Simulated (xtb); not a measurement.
# BSiH7O (SMILES [BH3-][OH+][SiH3]) at GFN2-xTB (symmetry threshold 0.1)

Wanted: the harmonic vibrations of BSiH7O. 

Program for the calculation: xtb 6.7.1.

4 further runs of the same task are left out: 4 set aside as unsound or not needed.

## Step 1: The structure to begin with

BSiH7O has 10 atoms, charge 0, and is taken as a singlet. SMILES: `[BH3-][OH+][SiH3]`. The shape was relaxed beforehand at GFN2-xTB.

Bond lengths: B1–O2 1.663 Å, O2–Si3 1.654 Å, B1–H4 1.188 Å, B1–H5 1.187 Å, B1–H6 1.183 Å, O2–H7 0.956 Å, Si3–H8 1.461 Å, Si3–H9 1.454 Å, Si3–H10 1.465 Å. Some angles: B1–O2–Si3 128.6°, B1–O2–H7 104.9°, Si3–O2–H7 122.5°, O2–B1–H4 104.2°, O2–B1–H5 103.6°, O2–B1–H6 104.3°, O2–Si3–H8 110.4°, O2–Si3–H9 105.0°, O2–Si3–H10 101.8°, H4–B1–H5 114.2°.

## Step 2: The harmonic vibrations at GFN2-xTB (symmetry threshold 0.1)

Input file xcontrol:

```
$chrg 0
$spin 0
$symmetry
   desy=0.1
$end
```

Input file input.xyz:

```xyz
10

B     -1.114817     0.740035    -0.724713
O      0.402293     0.162395    -0.365563
Si     0.882838    -0.733570     0.939174
H     -1.574855    -0.081921    -1.449103
H     -0.899236     1.783265    -1.247216
H     -1.655468     0.815624     0.324446
H      0.858839     0.133004    -1.205389
H      0.209482    -2.029684     0.943244
H      0.572327     0.091024     2.095242
H      2.318606    -0.880171     0.689878
```

The run is started by

```console
$ xtb input.xyz --hess --input xcontrol -P 1 > input.out
```

The log of the run:

```text
* xtb version 6.7.1
[...]
          :  # basis functions                  25          :
[...]
          :  # electrons                        20          :
[...]
          :  Hamiltonian                  GFN2-xTB          :
[...]
          :  net charge                          0          :
          :  unpaired electrons                  0          :
[...]
   *** convergence criteria satisfied after 12 iterations ***
[...]
         ::                     SUMMARY                     ::
         :::::::::::::::::::::::::::::::::::::::::::::::::::::
         :: total energy             -10.644213442964 Eh    ::
         :: gradient norm              0.000026056287 Eh/a0 ::
         :: HOMO-LUMO gap              4.192223606979 eV    ::
         ::.................................................::
         :: SCC energy               -10.732510041860 Eh    ::
         :: -> isotropic ES            0.064864921772 Eh    ::
         :: -> anisotropic ES          0.008212507368 Eh    ::
         :: -> anisotropic XC         -0.002073506557 Eh    ::
         :: -> dispersion             -0.005043917565 Eh    ::
         :: repulsion energy           0.088296598896 Eh    ::
         :: add. restraining           0.000000000000 Eh    ::
         :: total charge               0.000000000000 e     ::
         :::::::::::::::::::::::::::::::::::::::::::::::::::::
[...]
        10        2.0000           -0.3741453             -10.1810 (HOMO)
        11                         -0.2200798              -5.9887 (LUMO)
[...]
     #   Z          covCN         q      C6AA      α(0)
     1   5 B        3.497     0.226    17.955     7.039
     2   8 O        2.266    -0.372    20.256     6.078
     3  14 Si       3.534     0.525    98.840    19.174
     4   1 H        0.932    -0.176     9.141     4.727
     5   1 H        0.933    -0.167     8.619     4.590
     6   1 H        0.934    -0.167     8.604     4.586
     7   1 H        0.807     0.322     0.659     1.275
     8   1 H        0.919    -0.056     4.245     3.222
     9   1 H        0.921    -0.045     3.983     3.121
    10   1 H        0.918    -0.089     5.209     3.570
[...]
     #   Z sym  total        # sym  WBO       # sym  WBO       # sym  WBO
 ---------------------------------------------------------------------------
     1   5 B    3.385 --     6 H    0.969     4 H    0.959     5 H    0.959
                             2 O    0.470
     2   8 O    2.394 --     3 Si   0.961     7 H    0.877     1 B    0.470
     3  14 Si   3.696 --     2 O    0.961     9 H    0.902     8 H    0.899
                            10 H    0.892
     4   1 H    0.969 --     1 B    0.959
     5   1 H    0.972 --     1 B    0.959
     6   1 H    0.972 --     1 B    0.969
     7   1 H    0.896 --     2 O    0.877
     8   1 H    0.997 --     3 Si   0.899
     9   1 H    0.998 --     3 Si   0.902
    10   1 H    0.992 --     3 Si   0.892
 ---------------------------------------------------------------------------
[...]
molecular dipole:
                 x           y           z       tot (Debye)
 q only:        1.504      -0.882       0.522
   full:        1.644      -0.840       0.260       4.737
molecular quadrupole (traceless):
[...]
 projected vibrational frequencies (cm⁻¹)
eigval :       -0.00    -0.00    -0.00    -0.00    -0.00     0.00
eigval :       75.40   100.85   188.80   313.49   429.56   574.19
eigval :      631.11   750.66   763.22   776.29   814.68   861.58
eigval :      867.54   994.02  1124.67  1233.87  1239.30  2262.63
eigval :     2296.47  2358.25  2479.75  2498.98  2535.58  3590.52
 reduced masses (amu)
   1:  6.39   2: 12.85   3: 14.13   4: 22.09   5: 16.21   6: 18.52   7:  2.13   8:  6.83
   9: 11.50  10:  4.04  11: 10.22  12:  2.66  13:  4.90  14:  2.76  15: 14.84  16:  2.95
[...]
         ::                  THERMODYNAMIC                  ::
         :::::::::::::::::::::::::::::::::::::::::::::::::::::
         :: total free energy         -10.605109772807 Eh   ::
         ::.................................................::
         :: total energy              -10.644213444211 Eh   ::
         :: zero point energy           0.067801482574 Eh   ::
         :: G(RRHO) w/o ZPVE           -0.028697811171 Eh   ::
         :: G(RRHO) contrib.            0.039103671403 Eh   ::
         :::::::::::::::::::::::::::::::::::::::::::::::::::::
[...]
          | TOTAL ENERGY              -10.644213444211 Eh   |
          | TOTAL ENTHALPY            -10.568980405316 Eh   |
          | TOTAL FREE ENERGY         -10.605109772807 Eh   |
          | GRADIENT NORM               0.000025967076 Eh/α |
[...]
```

Standard error:

```text
normal termination of xtb
```

It took 0.59 s on 1 thread of Intel Xeon at 2.50GHz (Skylake/Cascade Lake), shared host.

## Step 3: What came out

Level: GFN2-xTB (symmetry threshold 0.1).

```
                      quantity          value
                  total energy   -10.64421 Eh
                 dipole moment         4.74 D
                   HOMO energy      -10.18 eV
                   LUMO energy       -5.99 eV
                 HOMO–LUMO gap        4.19 eV
             dispersion energy  -13.24 kJ/mol
mean polarisability (D4 model)     57.4 bohr³
    lowest harmonic wavenumber        75 cm⁻¹
   highest harmonic wavenumber      3591 cm⁻¹
             zero-point energy   178.0 kJ/mol
```

In words: All 24 modes are real, so the shape is a minimum at this level. Mulliken charges run from -0.37 on O2 to +0.52 on Si3.
